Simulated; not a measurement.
# The pair H₄N···CO, charge +1: a pair, distance and angle

How does the energy of the pair H₄N···CO, charge +1 change over two coordinates at once? A grid of runs gives the map.

The runs use an electronic-structure code; RKS wB97X-V/def2-SVPD.

## 1. Where the work starts

7 atoms, charge 1, spin multiplicity 1.

Atoms are counted from 1 here; the program's logs count them from 0.

Bond lengths: N1–H2 1.034 Å, N1–H3 1.045 Å, N1–H4 1.034 Å, N1–H5 1.034 Å, C6–O7 1.149 Å. Angles: H2–N1–H3 109.7°, H2–N1–H4 109.2°, H2–N1–H5 109.2°, H3–N1–H4 109.7°, H3–N1–H5 109.7°, H4–N1–H5 109.2°.

As a file:

```xyz
7
charge 1, multiplicity 1
N     0.02450   -0.01121   -1.00294
H    -0.84933    0.39765   -1.37598
H     0.00105    0.00105    0.04137
H     0.83079    0.54191   -1.34037
H     0.11520   -0.98548   -1.33831
C    -0.07559    0.03349    3.08234
O    -0.04661    0.02249    1.93380
```

This geometry comes from a loose relaxation at PBE in a small basis, which is not shown.

## 2. The minimum at this level

Contents of input.yaml:

```yaml
crystal:
  periodic: [false, false, false]
  atoms:
    - { symbol: "N", position_ang: [0.024504, -0.011208, -1.002941] }
    - { symbol: H, position_ang: [-0.849334, 0.397651, -1.37598] }
    - { symbol: H, position_ang: [0.00105, 0.001047, 0.041366] }
    - { symbol: H, position_ang: [0.830786, 0.541906, -1.340373] }
    - { symbol: H, position_ang: [0.115195, -0.985479, -1.338313] }
    - { symbol: C, position_ang: [-0.075589, 0.033492, 3.082336] }
    - { symbol: O, position_ang: [-0.046612, 0.022491, 1.933805] }
total_charge: 1
basis:
  gaussian: { orbitals: def2-SVPD }
hamiltonian:
  xc: { name: wB97X-V }
output:
  forces: true
relax:
  f_tol: 0.003
  max_steps: 120
```

Launch:

```sh
$ dft run input.yaml --threads 1 --pin off --max-ram 2560MiB --backend cpu --events-out ev --progress --plain --runs-dir out
```

Log, cut to the lines that bear on the results:

```text
Warning: RAYON_NUM_THREADS=1 ignored (pool sized by the plan → 1); use --threads N
[...]
Functional definition: wB97X-V
[...]
      + integral(e_c_pw_opposite_spin*poly(b97_u_opposite, cos0, cos1)) + vv10(b, c)
785 factors; their error is unknown
338 factors; integrals over basis functions are off by at most 1.2e-6 eV
[...]
mean field -4627.12705344 eV, -170.0437828347 hartree, gradient 1.4e-5 eV, S^2 0.000000; 0 other end points of the search recorded, 0 dependent functions left out
[...]
reference -4627.12705149 eV, -170.0437827628 hartree; 12, 12 occupied and 83, 83 virtual orbitals, 785 factors
relax step   1: F+E_penalty+E_count = -4627.12705344 eV  Δ(F+E_penalty+E_count) = +0.000e0 eV  max|allowed force component| = 1.284e0 eV/Å  Δτ_max = 0.0000 Å  (25 SCF iters, accepted)
[...]
relax step   4: F+E_penalty+E_count = -4627.13915799 eV  Δ(F+E_penalty+E_count) = -5.196e-6 eV  max|allowed force component| = 3.118e-3 eV/Å  Δτ_max = 0.0010 Å  (21 SCF iters, accepted)
[...]
relax step   5: F+E_penalty+E_count = -4627.13915820 eV  Δ(F+E_penalty+E_count) = -2.175e-7 eV  max|allowed force component| = 1.641e-3 eV/Å  Δτ_max = 0.0002 Å  (19 SCF iters, accepted)
785 factors; their error is unknown
338 factors; integrals over basis functions are off by at most 1.2e-6 eV
mean field -4627.13915820 eV, -170.0442276764 hartree, gradient 3.7e-5 eV, S^2 0.000000; 1 other end points of the search recorded, 0 dependent functions left out
[...]
reference -4627.13915625 eV, -170.0442276046 hartree; 12, 12 occupied and 83, 83 virtual orbitals, 785 factors
Total energy: -4627.13915625 eV, -170.0442276046 hartree
Atom 0 at     0.024398    -0.011330    -1.009665 Å, force    -0.000152    -0.000042    -0.001642 eV/Å
Atom 1 at    -0.843537     0.395269    -1.380553 Å, force     0.000025     0.000004     0.000372 eV/Å
Atom 2 at    -0.000259     0.000168     0.024559 Å, force     0.000065     0.000017     0.000415 eV/Å
Atom 3 at     0.826268     0.538647    -1.342412 Å, force     0.000023     0.000012     0.000483 eV/Å
Atom 4 at     0.115117    -0.979424    -1.342464 Å, force     0.000018     0.000009     0.000424 eV/Å
Atom 5 at    -0.074781     0.034681     3.094101 Å, force    -0.000004    -0.000002    -0.000155 eV/Å
Atom 6 at    -0.047206     0.021889     1.956333 Å, force     0.000024     0.000002     0.000103 eV/Å
Dipole moment:     0.040702    -0.018888    -1.685913 e Å
```

It took 33 s on 1 thread of Arm Neoverse V2, shared host; peak memory 0.2 GiB.

Energy and force along the way:

```
step  energy from step 1 (eV)  largest force component (eV/Å)
   1                   0.0000                          1.2841
   2                  -0.0115                          0.1390
   3                  -0.0121                          0.0124
   4                  -0.0121                          0.0031
   5                  -0.0121                          0.0016
```

Bond lengths before and after, largest changes first:

```
 bond  before (Å)  after (Å)  change (Å)
C6–O7       1.149      1.138      -0.011
N1–H3       1.045      1.035      -0.010
N1–H2       1.034      1.028      -0.007
N1–H5       1.034      1.028      -0.007
N1–H4       1.034      1.028      -0.007
```

## 3. Reference: NH4+ by itself

Contents of input.yaml:

```yaml
crystal:
  periodic: [false, false, false]
  atoms:
    - { symbol: "N", position_ang: [0.024398, -0.01133, -1.009665] }
    - { symbol: H, position_ang: [-0.843537, 0.395269, -1.380553] }
    - { symbol: H, position_ang: [-0.000259, 0.000168, 0.024559] }
    - { symbol: H, position_ang: [0.826268, 0.538647, -1.342412] }
    - { symbol: H, position_ang: [0.115117, -0.979424, -1.342464] }
total_charge: 1
basis:
  gaussian: { orbitals: def2-SVPD }
hamiltonian:
  xc: { name: wB97X-V }
output:
  forces: true
```

Launch:

```sh
$ dft run input.yaml --threads 1 --pin off --max-ram 2560MiB --backend cpu --events-out ev --progress --plain --runs-dir out
```

Log, cut to the lines that bear on the results:

```text
Warning: RAYON_NUM_THREADS=1 ignored (pool sized by the plan → 1); use --threads N
[...]
[... 1 set-up line as earlier in the session ...]
[...]
      + integral(e_c_pw_opposite_spin*poly(b97_u_opposite, cos0, cos1)) + vv10(b, c)
431 factors; their error is unknown
201 factors; integrals over basis functions are off by at most 9.6e-7 eV
[...]
mean field -1546.63105879 eV, -56.8376430662 hartree, gradient 5.0e-5 eV, S^2 0.000000; 0 other end points of the search recorded, 0 dependent functions left out
[...]
reference -1546.63105767 eV, -56.8376430250 hartree; 5, 5 occupied and 47, 47 virtual orbitals, 431 factors
Total energy: -1546.63105767 eV, -56.8376430250 hartree
Atom 0 at     0.024398    -0.011330    -1.009665 Å, force    -0.005617     0.002495     0.221969 eV/Å
Atom 1 at    -0.843537     0.395269    -1.380553 Å, force    -0.050063     0.023469     0.005366 eV/Å
Atom 2 at    -0.000259     0.000168     0.024559 Å, force     0.006020    -0.002722    -0.242816 eV/Å
Atom 3 at     0.826268     0.538647    -1.342412 Å, force     0.045091     0.031639     0.007782 eV/Å
Atom 4 at     0.115117    -0.979424    -1.342464 Å, force     0.004569    -0.054880     0.007699 eV/Å
Dipole moment:    -0.000020     0.000006     0.000418 e Å
```

It took 1.7 s on 1 thread of Arm Neoverse V2, shared host; peak memory 0.099 GiB.

## 4. The part CO alone

Contents of input.yaml:

```yaml
crystal:
  periodic: [false, false, false]
  atoms:
    - { symbol: C, position_ang: [-0.074781, 0.034681, 3.094101] }
    - { symbol: O, position_ang: [-0.047206, 0.021889, 1.956333] }
basis:
  gaussian: { orbitals: def2-SVPD }
hamiltonian:
  xc: { name: wB97X-V }
output:
  forces: true
```

Launch:

```sh
$ dft run input.yaml --threads 1 --pin off --max-ram 2560MiB --backend cpu --events-out ev --progress --plain --runs-dir out
```

Log, cut to the lines that bear on the results:

```text
Warning: RAYON_NUM_THREADS=1 ignored (pool sized by the plan → 1); use --threads N
[...]
[... 1 set-up line as earlier in the session ...]
[...]
      + integral(e_c_pw_opposite_spin*poly(b97_u_opposite, cos0, cos1)) + vv10(b, c)
354 factors; their error is unknown
124 factors; integrals over basis functions are off by at most 3.2e-5 eV
[...]
mean field -3080.24412145 eV, -113.1968835987 hartree, gradient 2.1e-5 eV, S^2 0.000000; 0 other end points of the search recorded, 0 dependent functions left out
[...]
reference -3080.24411981 eV, -113.1968835386 hartree; 7, 7 occupied and 36, 36 virtual orbitals, 354 factors
Total energy: -3080.24411981 eV, -113.1968835386 hartree
Atom 0 at    -0.074781     0.034681     3.094101 Å, force     0.021970    -0.010192    -0.906515 eV/Å
Atom 1 at    -0.047206     0.021889     1.956333 Å, force    -0.021970     0.010192     0.906515 eV/Å
Dipole moment:     0.000331    -0.000154    -0.013663 e Å
```

Run time: 0.95 s. Hardware: 1 thread of Arm Neoverse V2, shared host; peak memory 0.086 GiB.

## 5. Plan of the scan

- distance H3···O7: 9 values from 1.623 to 4.223 Å
- turn of C6, O7 about H3: 9 values from −120 to 120 °

Nothing else is relaxed (both partners rigid). Energies count from the ion and the molecule far apart, frozen as in the relaxed pair, each in its own basis (no counterpoise correction). Points are written as (first, second).

Below, 3 of the grid's runs; all are launched alike.

## 6. Grid point (1.997 Å, −120°)

Contents of input.yaml:

```yaml
crystal:
  periodic: [false, false, false]
  atoms:
    - { symbol: "N", position_ang: [0.024398, -0.01133, -1.009665] }
    - { symbol: H, position_ang: [-0.843537, 0.395269, -1.380553] }
    - { symbol: H, position_ang: [-0.000259, 0.000168, 0.024559] }
    - { symbol: H, position_ang: [0.826268, 0.538647, -1.342412] }
    - { symbol: H, position_ang: [0.115117, -0.979424, -1.342464] }
    - { symbol: C, position_ang: [-1.664494, -2.132616, -1.560014] }
    - { symbol: O, position_ang: [-1.06034, -1.358308, -0.984786] }
total_charge: 1
basis:
  gaussian: { orbitals: def2-SVPD }
hamiltonian:
  xc: { name: wB97X-V }
output:
  forces: true
```

Launch:

```sh
$ dft run input.yaml --threads 1 --pin off --max-ram 2560MiB --backend cpu --events-out ev --progress --plain --runs-dir out
```

Log, cut to the lines that bear on the results:

```text
Warning: RAYON_NUM_THREADS=1 ignored (pool sized by the plan → 1); use --threads N
[...]
[... 1 set-up line as earlier in the session ...]
[...]
      + integral(e_c_pw_opposite_spin*poly(b97_u_opposite, cos0, cos1)) + vv10(b, c)
785 factors; their error is unknown
321 factors; integrals over basis functions are off by at most 1.4e-5 eV
[...]
mean field -4622.44284792 eV, -169.8716414569 hartree, gradient 2.4e-5 eV, S^2 0.000000; 0 other end points of the search recorded, 0 dependent functions left out
[...]
reference -4622.44284616 eV, -169.8716413921 hartree; 12, 12 occupied and 83, 83 virtual orbitals, 785 factors
Total energy: -4622.44284616 eV, -169.8716413921 hartree
Atom 0 at     0.024398    -0.011330    -1.009665 Å, force     7.592160     8.337096    -0.815516 eV/Å
Atom 1 at    -0.843537     0.395269    -1.380553 Å, force     0.747045     0.410311     0.017695 eV/Å
Atom 2 at    -0.000259     0.000168     0.024559 Å, force     0.221205     0.058244    -0.553367 eV/Å
Atom 3 at     0.826268     0.538647    -1.342412 Å, force     0.097490     0.891077     0.380005 eV/Å
Atom 4 at     0.115117    -0.979424    -1.342464 Å, force     3.151419     2.028814    -0.499478 eV/Å
Atom 5 at    -1.664494    -2.132616    -1.560014 Å, force    -0.902421    -1.083365    -0.717298 eV/Å
Atom 6 at    -1.060340    -1.358308    -0.984786 Å, force   -10.906899   -10.642176     2.187959 eV/Å
Dipole moment:     0.500355     0.652599     0.103338 e Å
```

Wall time 5.7 s (1 thread of Arm Neoverse V2, shared host); peak memory 0.18 GiB.

On the map this point reads 4.43 eV.

## 7. The run at (2.608 Å, −30°)

input.yaml: that of step 6 with these lines changed.

```diff
@@ -8,4 +8,4 @@
     - { symbol: H, position_ang: [0.115117, -0.979424, -1.342464] }
-    - { symbol: C, position_ang: [-1.664494, -2.132616, -1.560014] }
-    - { symbol: O, position_ang: [-1.06034, -1.358308, -0.984786] }
+    - { symbol: C, position_ang: [-1.253399, -1.422517, 3.25557] }
+    - { symbol: O, position_ang: [-0.872716, -0.990268, 2.273897] }
 total_charge: 1
```

Launch:

```sh
$ dft run input.yaml --threads 1 --pin off --max-ram 2560MiB --backend cpu --events-out ev --progress --plain --runs-dir out
```

Log, cut to the lines that bear on the results:

```text
Warning: RAYON_NUM_THREADS=1 ignored (pool sized by the plan → 1); use --threads N
[...]
[... 1 set-up line as earlier in the session ...]
[...]
      + integral(e_c_pw_opposite_spin*poly(b97_u_opposite, cos0, cos1)) + vv10(b, c)
785 factors; their error is unknown
325 factors; integrals over basis functions are off by at most 2.1e-5 eV
[...]
mean field -4627.04565069 eV, -170.0407913385 hartree, gradient 2.1e-5 eV, S^2 0.000000; 0 other end points of the search recorded, 0 dependent functions left out
[...]
reference -4627.04564865 eV, -170.0407912635 hartree; 12, 12 occupied and 83, 83 virtual orbitals, 785 factors
Total energy: -4627.04564865 eV, -170.0407912635 hartree
Atom 0 at     0.024398    -0.011330    -1.009665 Å, force     0.006805     0.014798     0.203003 eV/Å
Atom 1 at    -0.843537     0.395269    -1.380553 Å, force    -0.034706     0.012103     0.017552 eV/Å
Atom 2 at    -0.000259     0.000168     0.024559 Å, force    -0.045516    -0.062452    -0.120606 eV/Å
Atom 3 at     0.826268     0.538647    -1.342412 Å, force     0.028890     0.021138     0.008189 eV/Å
Atom 4 at     0.115117    -0.979424    -1.342464 Å, force    -0.001279    -0.037582     0.023493 eV/Å
Atom 5 at    -1.253399    -1.422517     3.255570 Å, force     0.105704     0.120754    -0.252866 eV/Å
Atom 6 at    -0.872716    -0.990268     2.273897 Å, force    -0.059898    -0.068758     0.121236 eV/Å
Dipole moment:     0.552031     0.605863    -1.943653 e Å
```

It took 5.3 s on 1 thread of Arm Neoverse V2, shared host; peak memory 0.18 GiB.

That is −0.17 eV from the zero.

## 8. Point (1.997 Å, 0°)

input.yaml: that of step 7 with these lines changed.

```diff
@@ -8,4 +8,4 @@
     - { symbol: H, position_ang: [0.115117, -0.979424, -1.342464] }
-    - { symbol: C, position_ang: [-1.253399, -1.422517, 3.25557] }
-    - { symbol: O, position_ang: [-0.872716, -0.990268, 2.273897] }
+    - { symbol: C, position_ang: [-0.076348, 0.035406, 3.158613] }
+    - { symbol: O, position_ang: [-0.048774, 0.022615, 2.020844] }
 total_charge: 1
```

Launch:

```sh
$ dft run input.yaml --threads 1 --pin off --max-ram 2560MiB --backend cpu --events-out ev --progress --plain --runs-dir out
```

Log, cut to the lines that bear on the results:

```text
Warning: RAYON_NUM_THREADS=1 ignored (pool sized by the plan → 1); use --threads N
[...]
[... 1 set-up line as earlier in the session ...]
[...]
      + integral(e_c_pw_opposite_spin*poly(b97_u_opposite, cos0, cos1)) + vv10(b, c)
785 factors; their error is unknown
321 factors; integrals over basis functions are off by at most 2.0e-5 eV
[...]
mean field -4627.13691259 eV, -170.0441451516 hartree, gradient 1.3e-5 eV, S^2 0.000000; 0 other end points of the search recorded, 0 dependent functions left out
[...]
reference -4627.13691063 eV, -170.0441450795 hartree; 12, 12 occupied and 83, 83 virtual orbitals, 785 factors
Total energy: -4627.13691063 eV, -170.0441450795 hartree
Atom 0 at     0.024398    -0.011330    -1.009665 Å, force    -0.001334     0.000521     0.048542 eV/Å
Atom 1 at    -0.843537     0.395269    -1.380553 Å, force    -0.005447     0.002568     0.003459 eV/Å
Atom 2 at    -0.000259     0.000168     0.024559 Å, force    -0.000069     0.000084     0.006190 eV/Å
Atom 3 at     0.826268     0.538647    -1.342412 Å, force     0.004797     0.003438     0.003832 eV/Å
Atom 4 at     0.115117    -0.979424    -1.342464 Å, force     0.000445    -0.005873     0.003762 eV/Å
Atom 5 at    -0.076348     0.035406     3.158613 Å, force     0.000960    -0.000449    -0.039916 eV/Å
Atom 6 at    -0.048774     0.022615     2.020844 Å, force     0.000649    -0.000289    -0.025868 eV/Å
Dipole moment:     0.041930    -0.019457    -1.736532 e Å
```

Run time: 5.3 s. Hardware: 1 thread of Arm Neoverse V2, shared host; peak memory 0.18 GiB.

On the map this point reads −0.26 eV.

## 9. All points together

81 points were computed. Energies in eV, from the ion and the molecule far apart, frozen as in the relaxed pair, each in its own basis (no counterpoise correction):

```
turn of C6, O7 about H3 (°) ↓, distance H3···O7 (Å) →  1.623  1.765  1.997  2.282  2.608  2.970  3.361  3.780  4.223
                                                  120  16.82  12.63   6.93   2.71   0.61  −0.10  −0.23  −0.19  −0.13
                                                   90   2.23   1.30   0.42  −0.04  −0.18  −0.19  −0.14  −0.10  −0.07
                                                   60   0.29   0.03  −0.16  −0.21  −0.18  −0.14  −0.10  −0.07  −0.05
                                                   30  −0.09  −0.19  −0.24  −0.22  −0.17  −0.12  −0.08  −0.06  −0.04
                                                    0  −0.17  −0.24  −0.26  −0.22  −0.17  −0.12  −0.08  −0.06  −0.04
                                                  −30  −0.09  −0.19  −0.24  −0.22  −0.17  −0.12  −0.08  −0.06  −0.04
                                                  −60   0.27   0.01  −0.17  −0.21  −0.18  −0.13  −0.09  −0.07  −0.05
                                                  −90   1.84   1.02   0.27  −0.09  −0.19  −0.18  −0.13  −0.09  −0.06
                                                 −120  11.98   8.49   4.43   1.67   0.33  −0.13  −0.20  −0.16  −0.11
```

On the same grid, largest force on an atom (eV/Å):

```csv
"turn of C6, O7 about H3 (°) ↓, distance H3···O7 (Å) →",1.623,1.765,1.997,2.282,2.608,2.970,3.361,3.780,4.223
120,49.7,41.6,24.7,10.5,3.2,0.9,0.3,0.3,0.4
90,8.5,5.4,2.4,0.7,0.3,0.3,0.3,0.4,0.5
60,2.1,1.1,0.4,0.3,0.2,0.3,0.4,0.5,0.6
30,0.8,0.4,0.2,0.2,0.3,0.4,0.5,0.5,0.6
0,0.5,0.2,0.0,0.2,0.3,0.4,0.5,0.5,0.6
−30,0.8,0.4,0.2,0.2,0.3,0.4,0.5,0.5,0.6
−60,2.0,1.1,0.4,0.3,0.2,0.3,0.4,0.5,0.6
−90,7.4,4.6,2.0,0.7,0.3,0.3,0.3,0.4,0.5
−120,34.6,26.7,15.4,6.7,2.1,0.6,0.3,0.3,0.4
```

## 10. Results

```
                       quantity                                                                     value
                   lowest point                                                   (1.997 Å, 0°), −0.26 eV
         highest computed point                                (1.623 Å, 120°), 17.09 eV above the lowest
largest force on an atom (eV/Å)  0.0 at (1.997 Å, 0°) to 49.7 at (1.623 Å, 120°); 0.0 at the lowest point
        time for the whole task                                          7.9 min on 1 thread, shared host
```

The lowest computed point is at (1.997 Å, 0°), −0.26 eV from the ion and the molecule far apart, frozen as in the relaxed pair, each in its own basis (no counterpoise correction). The grid is coarse, so the true minimum lies between grid points and may sit elsewhere than the lowest one. The highest computed point, (1.623 Å, 120°), lies 17.09 eV above the lowest. Without a counterpoise correction the wells come out somewhat too deep.
